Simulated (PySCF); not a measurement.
Cards and structures have been mixed up. Pair them.

Structures:
1. `N` (NH3)
2. `C[SiH3]` (CH6Si)
3. `Fc1cccnc1` (C5H4FN)
4. `c1ccccc1` (C6H6)
5. `CCNC` (C3H9N)

Card P (geometry PBE0-D3(BJ)/def2-SVP):
* Rotational constants A, B, C: 5.695, 5.695, 2.847 GHz
* HOMO energy (PBE0/pcSseg-1): -7.33 eV
* Largest of the computed one-bond spin–spin couplings (means over like bonds) (B3LYP/pcJ-1, spin–dipole term left out): 13C–1H +166.3 (×6), 13C–13C +61.9 (×6) Hz
* Dipole moment (PBE0/pcSseg-1): 0.00 D
* 13C chemical shifts (computed TMS as zero) by class (GIAO PBE0/pcSseg-1): 134.0 (6 C) ppm

Card Q (geometry GFN2-xTB):
* Rotational constants A, B, C: 57.027, 10.783, 10.783 GHz
* Dipole moment (PBE0/pcSseg-1): 0.56 D
* Point group: C3v
* Isotropic shieldings of nuclei other than C and H, by class (GIAO PBE0/pcSseg-1): 426 (1 Si) ppm
* HOMO energy (PBE0/pcSseg-1): -9.18 eV

Card R (geometry GFN2-xTB):
- Rotational constants A, B, C: 300.662, 300.485, 187.609 GHz
- Point group: C3v
- Isotropic shieldings of nuclei other than C and H, by class (GIAO B3LYP/6-31++G**): 270 (1 N) ppm
- HOMO energy (B3LYP/6-31++G**): -7.33 eV
- Dipole moment (B3LYP/6-31++G**): 1.79 D

Card S (geometry PBE0-D3(BJ)/def2-SVP):
- Rotational constants A, B, C: 5.870, 2.645, 1.823 GHz
- Largest of the computed one-bond spin–spin couplings (means over like bonds) (B3LYP/pcJ-1, spin–dipole term left out for some pairs): 19F–13C -328.3, 13C–1H +191.2, 13C–1H +189.9, 13C–1H +171.5, 13C–1H +171.5, 13C–13C +73.0, 13C–13C +72.5, 13C–13C +60.5 Hz
- 13C chemical shifts (computed TMS as zero) by class (GIAO PBE0/pcSseg-1): 166.3 (1 C), 150.7 (1 C), 144.2 (1 C), 129.1 (1 C), 127.1 (1 C) ppm
- Dipole moment (PBE0/pcSseg-1): 2.05 D

Card T (geometry PBE0-D3(BJ)/def2-SVP):
* Rotational constants A, B, C: 26.388, 3.936, 3.690 GHz
* Dipole moment (PBE0/pcSseg-1): 0.92 D
* HOMO energy (PBE0/pcSseg-1): -6.26 eV
* Largest of the computed one-bond spin–spin couplings (means over like bonds) (B3LYP/pcJ-1, spin–dipole term left out for some pairs): 13C–1H +136.9 (×3), 13C–1H +135.0 (×2), 13C–1H +132.1 (×3), 15N–1H -69.8, 13C–13C +39.7, 15N–13C -5.5, 15N–13C -5.4 Hz
* 13C chemical shifts (computed TMS as zero) by class (GIAO PBE0/pcSseg-1): 48.8 (1 C), 38.6 (1 C), 17.9 (1 C) ppm
* Isotropic shieldings of nuclei other than C and H, by class (GIAO PBE0/pcSseg-1): 217 (1 N) ppm

Each SMILES stands for a single optimised conformer of the isolated species, non-relativistic unless stated. Electronic properties by PySCF. NMR classes are plain means over equivalent atoms (diastereotopic ones count apart unless rotation or inversion swaps them), as if these changed places fast.

Q: Which card belongs to which structure?

A: P = 4, Q = 2, R = 1, S = 3, T = 5. What ties each card to its structure:
- 1 (card R), NH3, monoisotopic mass 17.0 u, 1 heavy atom: an oblate symmetric top (constants that symmetry makes equal differ by optimisation noise) with C = 187.609 GHz, the highest such constant on the cards; dipole 1.79 D.
- 2 (card Q), CH6Si, monoisotopic mass 46.0 u, 2 heavy atoms: a prolate symmetric top with C = 10.783 GHz; dipole 0.56 D.
- 3 (card S), C5H4FN, monoisotopic mass 97.0 u, 7 heavy atoms: 5 C in 5 classes; the least shielded carbon (166.3 ppm) is an aromatic C–F carbon; an asymmetric top with C = 1.823 GHz, the lowest such constant on the cards; dipole 2.05 D.
- 4 (card P), C6H6, monoisotopic mass 78.0 u, 6 heavy atoms: 6 C in 1 class; an oblate symmetric top with C = 2.847 GHz; a dipole under 0.05 D.
- 5 (card T), C3H9N, monoisotopic mass 59.1 u, 4 heavy atoms: 3 C in 3 classes; the least shielded carbon (48.8 ppm) is an sp3 carbon bound to nitrogen; an asymmetric top with C = 3.690 GHz; dipole 0.92 D.

Wall-clock times: B3LYP/6-31++G** NMR shielding (4 atoms), 0.3 s; PBE0/pcSseg-1 NMR shielding (4 runs, 8 to 13 atoms), 2.8 to 14 s each; B3LYP/pcJ-1 indirect spin-spin coupling (3 runs, 11 to 13 atoms), 11 to 32 s each; PBE0-D3(BJ)/def2-SVP geometry optimisation (3 runs, 11 to 13 atoms), 9.4 to 59 s each. They ran on one thread (processor not recorded). This isn't a like-for-like benchmark.
